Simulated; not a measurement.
For Ge (P6₃/mmc, No. 194; start mp-1007760; another form than the element's usual one), PBE (PAW) gives:

- lattice parameter a = 4.058 Å
- c axis length = 6.693 Å

### Question
What does PBE-D4 (plane waves, PAW) give for the same quantities?

### Answer

- lattice constant a: 4.011 Å (decreases by 1.2 %)
- lattice parameter c: 6.621 Å (falls by 1.1 %)

Changes are worked out from the printed values.

Unless a cell is named, each level is at its own relaxed cell (PBE 23.86, PBE-D4 23.06 Å³/atom).

Caveats: the relaxation could not lower the start's symmetry, so the cell can be a saddle point above a distorted one (PBE, PBE-D4). The program's density-functional and Hartree–Fock values are scalar-relativistic unless marked +SOC, with PAW data made under PBE.

A start named mp-… is a Materials Project structure, which can be a computed phase never made.
